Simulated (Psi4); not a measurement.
**C2F3N (trifluoromethylisocyanide) at revPBE/def2-SVP**

What is the vertical ionisation energy of C2F3N (trifluoromethylisocyanide) at revPBE/def2-SVP? 

The results are computed with Psi4 1.11.

3 further runs of the same task are left out: 3 that didn't finish.

### Step 1. Starting point

C2F3N: 6 atoms, total charge 0, spin state singlet. As SMILES, `[C-]#[N+]C(F)(F)F`. The coordinates come from a PBE0-D4/def2-TZVP relaxation.

Bond lengths: C1–N2 1.169 Å, N2–C3 1.402 Å, C3–F4 1.323 Å, C3–F5 1.323 Å, C3–F6 1.323 Å. Angles: C1–N2–C3 180.0°, N2–C3–F4 110.1°, N2–C3–F5 110.1°, N2–C3–F6 110.1°, F4–C3–F5 108.8°, F4–C3–F6 108.8°, F5–C3–F6 108.8°.

### Step 2. Energy and gradient at revPBE/def2-SVP

Contents of job.py:

```python
import psi4

psi4.set_memory('2200 MB')
psi4.set_num_threads(1)
psi4.set_output_file('run.log', False)

m = psi4.geometry("""
C      0.847870    -1.738560     0.906050
N      0.383970    -0.786810     0.410270
C     -0.172600     0.353950    -0.184440
F     -1.291150     0.037040    -0.816420
F      0.677790     0.873500    -1.054990
F     -0.445880     1.260880     0.739530
symmetry c1
no_reorient
no_com
""")

options = {'basis': 'def2-SVP', 'puream': True, 'e_convergence': 1e-09, 'd_convergence': 1e-08, 'scf_type': 'pk', 'dft_radial_points': 99, 'dft_spherical_points': 590}
psi4.set_options(options)

e_tot, wfn = psi4.gradient("revpbe", return_wfn=True)
print('gradient / Eh bohr^-1')
print(e_tot.np.round(6))
print(f'energy = {wfn.energy():.10f} Eh')
for k, v in sorted(psi4.core.scalar_variables().items()):
    print(f'{k:45s} {v:18.10f}')
```

Command:

```bash
$ python job.py
```

run.log:

```text
[...]
  Running in c1 symmetry.
[...]
  Nuclear repulsion =  237.787180612646182
[...]
  Multiplicity = 1
[...]
  Nalpha       = 23
  Nbeta        = 23
[...]
    Number of basis functions: 84
[...]
   @RKS iter   1:  -429.82041508769328   -3.59518e-02   7.31255e-03 ADIIS/DIIS
[...]
   @RKS iter  12:  -429.97551147398758    2.27374e-13   4.93728e-10 DIIS
[...]
    Orbital Energies [Eh]
    ---------------------
    Doubly Occupied:
       1A    -24.341029     2A    -24.340945     3A    -24.340939
       4A    -14.080361     5A    -10.222326     6A     -9.986322
       7A     -1.248326     8A     -1.150752     9A     -1.150748
      10A     -0.912861    11A     -0.729393    12A     -0.617238
      13A     -0.576225    14A     -0.576224    15A     -0.439332
      16A     -0.439323    17A     -0.421675    18A     -0.412327
      19A     -0.412325    20A     -0.376932    21A     -0.359462
      22A     -0.359456    23A     -0.290798
[...]
  @RKS Final Energy:  -429.97551147398758
   => Energetics <=
    Nuclear Repulsion Energy =            237.7871806126461820
    One-Electron Energy =               -1064.7505667799653111
    Two-Electron Energy =                 445.9054719102616673
    DFT Exchange-Correlation Energy =     -48.9175972169300550
    Empirical Dispersion Energy =           0.0000000000000000
    VV10 Nonlocal Energy =                  0.0000000000000000
    Total Energy =                       -429.9755114739875808
[...]
 Multipole Moments:
 ------------------------------------------------------------------------------------
     Multipole            Electronic (a.u.)      Nuclear  (a.u.)        Total (a.u.)
 ------------------------------------------------------------------------------------
 L = 1.  Multiply by 2.5417464519 to convert [e a0] to [Debye]
 Dipole X            :          5.0613228           -5.2794224           -0.2180996
 Dipole Y            :        -10.3759147           10.8233119            0.4473972
 Dipole Z            :          5.4084753           -5.6415317           -0.2330564
 Magnitude           :                                                    0.5495880
[...]
  -Total Gradient:
     Atom            X                  Y                   Z
    ------   -----------------  -----------------  -----------------
       1       -0.020192643946     0.041416114274    -0.021579161111
       2        0.013123540664    -0.026946825348     0.014025296875
       3       -0.000823104504     0.001702486047    -0.000872915121
       4        0.019009614926     0.006596780513     0.010480315899
       5       -0.015356797638    -0.008000871392     0.014621824137
       6        0.004264026613    -0.014762556765    -0.016702139617
[...]
```

Standard output:

```text
gradient / Eh bohr^-1
[[-0.020193  0.041416 -0.021579]
 [ 0.013124 -0.026947  0.014025]
 [-0.000823  0.001702 -0.000873]
 [ 0.01901   0.006597  0.01048 ]
 [-0.015357 -0.008001  0.014622]
 [ 0.004264 -0.014763 -0.016702]]
energy = -429.9755114740 Eh
CURRENT ENERGY                                   -429.9755114740
CURRENT REFERENCE ENERGY                         -429.9755114740
DD SOLVATION ENERGY                                 0.0000000000
DFT FUNCTIONAL TOTAL ENERGY                      -429.9755114740
DFT TOTAL ENERGY                                 -429.9755114740
DFT VV10 ENERGY                                     0.0000000000
DFT XC ENERGY                                     -48.9175972169
GRID ELECTRONS ALPHA                               23.0000000292
GRID ELECTRONS BETA                                23.0000000292
GRID ELECTRONS TOTAL                               46.0000000583
NUCLEAR REPULSION ENERGY                          237.7871806126
ONE-ELECTRON ENERGY                             -1064.7505667800
PCM POLARIZATION ENERGY                             0.0000000000
PE ENERGY                                           0.0000000000
SCF ITERATION ENERGY                             -429.9755114740
SCF ITERATIONS                                     12.0000000000
SCF TOTAL ENERGY                                 -429.9755114740
TWO-ELECTRON ENERGY                               445.9054719103
XC GRID RADIAL POINTS                              99.0000000000
XC GRID SPHERICAL POINTS                          590.0000000000
XC GRID TOTAL POINTS                           331473.0000000000
```

Run time: 12 s. Hardware: 1 thread of AMD EPYC 9R45 (Zen 5), shared host; peak memory 0.99 GiB.

### Step 3. The doublet cation at the same level

Contents of input.inp:

```
memory 2.2 GB

molecule system {
  1 2
  C      0.847870    -1.738560     0.906050
  N      0.383970    -0.786810     0.410270
  C     -0.172600     0.353950    -0.184440
  F     -1.291150     0.037040    -0.816420
  F      0.677790     0.873500    -1.054990
  F     -0.445880     1.260880     0.739530
  symmetry c1
  no_reorient
  no_com
}

set {
  basis                def2-SVP
  reference            uks
  puream               true
  e_convergence        1e-09
  d_convergence        1e-08
  scf_type             pk
  dft_radial_points    99
  dft_spherical_points 590
  maxiter              100
}

e_tot, wfn = gradient("revpbe", return_wfn=True)
```

Command:

```bash
$ psi4 -i input.inp -o input.out -n 1
```

input.out:

```text
[...]
  Running in c1 symmetry.
[...]
  Nuclear repulsion =  237.787180612646182
[...]
  Multiplicity = 2
[...]
  Nalpha       = 23
  Nbeta        = 22
[...]
    Number of basis functions: 84
[...]
   @UKS iter   1:  -429.27802966852573    5.06434e-01   6.68411e-03 DIIS/ADIIS
[...]
   @UKS iter  21:  -429.52924869629572   -2.29079e-11   7.94244e-09 DIIS
[...]
   @S^2 Observed:                7.737573123E-01
[...]
    Orbital Energies [Eh]
    ---------------------
    Alpha Occupied:
       1A    -24.554084     2A    -24.554001     3A    -24.553995
       4A    -14.423190     5A    -10.451825     6A    -10.402945
       7A     -1.461897     8A     -1.361067     9A     -1.361063
      10A     -1.227699    11A     -1.015574    12A     -0.828716
      13A     -0.789329    14A     -0.789328    15A     -0.728409
      16A     -0.693877    17A     -0.693874    18A     -0.639939
      19A     -0.639938    20A     -0.635318    21A     -0.602617
      22A     -0.602615    23A     -0.580011
    Alpha Virtual:
      24A     -0.397960    25A     -0.397957    26A     -0.137350
[...]
  @UKS Final Energy:  -429.52924869629572
   => Energetics <=
    Nuclear Repulsion Energy =            237.7871806126461820
    One-Electron Energy =               -1053.2913443430747975
    Two-Electron Energy =                 434.5107384080903898
    DFT Exchange-Correlation Energy =     -48.5358233739574487
    Empirical Dispersion Energy =           0.0000000000000000
    VV10 Nonlocal Energy =                  0.0000000000000000
    Total Energy =                       -429.5292486962957241
[...]
 Multipole Moments:
 ------------------------------------------------------------------------------------
     Multipole            Electronic (a.u.)      Nuclear  (a.u.)        Total (a.u.)
 ------------------------------------------------------------------------------------
 L = 1.  Multiply by 2.5417464519 to convert [e a0] to [Debye]
 Dipole X            :          6.2163161           -5.2794224            0.9368937
 Dipole Y            :        -12.7441189           10.8233119           -1.9208070
 Dipole Z            :          6.6426983           -5.6415317            1.0011666
 Magnitude           :                                                    2.3600009
[...]
  -Total Gradient:
     Atom            X                  Y                   Z
    ------   -----------------  -----------------  -----------------
       1        0.005345563213    -0.010980638509     0.005714126327
       2       -0.027695178597     0.056775997750    -0.029595280342
       3        0.037554498236    -0.076955024667     0.040132896267
       4        0.003765305462     0.016852323841    -0.001278127814
       5       -0.014765615773     0.008979861148     0.000947003733
       6       -0.004179669048     0.005332348601    -0.015947068087
[...]
```

It took 26 s on 1 thread of AMD EPYC 9R45 (Zen 5), shared host; peak memory 0.99 GiB.

### Step 4. What came out

At revPBE/def2-SVP:

```
                                          quantity          value
                       singlet C2F3N: total energy  -429.97551 Eh
                      singlet C2F3N: dipole moment         1.40 D
                        singlet C2F3N: HOMO energy       -7.91 eV
                        singlet C2F3N: LUMO energy       -1.65 eV
                      singlet C2F3N: HOMO–LUMO gap        6.27 eV
           singlet C2F3N: largest force on an atom     2.616 eV/Å
                      doublet cation: total energy  -429.52925 Eh
doublet cation: HOMO energy (highest over α and β)      -15.77 eV
 doublet cation: LUMO energy (lowest over α and β)      -15.76 eV
                              doublet cation: ⟨S²⟩          0.774
          doublet cation: largest force on an atom     4.863 eV/Å
vertical ionisation energy (to the doublet cation)      12.143 eV
```

In words: Removing an electron at fixed nuclei costs 12.14 eV (1172 kJ/mol). The largest force (singlet C2F3N) is 2.62 eV/Å: the shape isn't a stationary point for this species at this level. −ε(HOMO) before ionisation, 7.91 eV, is 4.23 eV below this ionisation energy.
